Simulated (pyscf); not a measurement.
## Four-centre exchange: F–CH(F)–O–SiH₃ + hydrogen fluoride (HF) → HO–CH(F)–F + F–SiH₃

Gas phase, singlet surface, charge 0. Bonds broken: O4–Si5, F10–H11. Bonds formed: O4–H11, Si5–F10. Structures and frequencies: ωB97X-D3(BJ)/def2-SVP in PySCF.

Transition state (Å):

```xyz
11

F     -1.1626    -1.0790     1.3086
C     -2.2312    -0.6802     0.5833
F     -2.6126    -1.6986    -0.1896
O     -1.8754     0.3793    -0.2124
Si    -0.1488     0.5398    -1.1355
H     -3.0477    -0.3964     1.2684
H     -0.3039    -0.8854    -1.5707
H     -0.3654     1.3517    -2.3546
H      1.2115     0.5364    -0.5355
F     -0.5191     2.0483    -0.0043
H     -1.4994     1.3564     0.2137
```

One imaginary mode, 682i cm⁻¹; descent along it reached the two sides named, in the forms told below.

```csv
bond,change,reactant side (Å),saddle,product side
O4–Si5,breaks,1.728,1.964,3.7
F10–H11,breaks,0.934,1.220,1.859
O4–H11,forms,1.779,1.130,0.971
Si5–F10,forms,3.0,1.922,1.654
```

Electronic energies relative to the separated reactants (kcal/mol):

| level | barrier | reaction energy | reverse barrier |
|---|---|---|---|
| ωB97X-D3(BJ)/def2-TZVP | 21.9 | -11.5 | 33.4 |
| PBE/def2-TZVP | 17.2 | -13.3 | 30.4 |
| r²SCAN/def2-TZVP | 18.7 | -12.8 | 31.5 |
| B3LYP-D3(BJ)/def2-TZVP | 21.6 | -12.3 | 34.0 |
| PBE0-D3(BJ)/def2-TZVP | 19.9 | -11.9 | 31.9 |
| M06-2X/def2-TZVP | 22.1 | -11.4 | 33.5 |
| ωB97M-D3(BJ)/def2-TZVP | 21.2 | -12.4 | 33.6 |
| HF/def2-TZVP | 38.2 | -14.0 | 52.3 |

With ωB97M-D3(BJ)/def2-TZVP energies and thermal terms (ideal gas, 1 atm, RRHO with modes under 100 cm⁻¹ raised to 100, one conformer, R ln 2 for rigid chiral ones), in kcal/mol:

```
T (K)   ΔH‡   ΔG‡     ΔH     ΔG
-----  ----  ----  -----  -----
298    20.6  31.2  -11.7  -12.5
600    20.1  42.2  -12.5  -13.0
900    20.2  53.3  -13.1  -13.1
1200   20.5  64.3  -13.5  -13.1
```

On the reactant side the descent ends in a complex, 4.8 kcal/mol under the separated species and 26.7 kcal/mol under the saddle at ωB97X-D3(BJ)/def2-TZVP. This is the saddle that the search found; another between the same sides may lie lower.
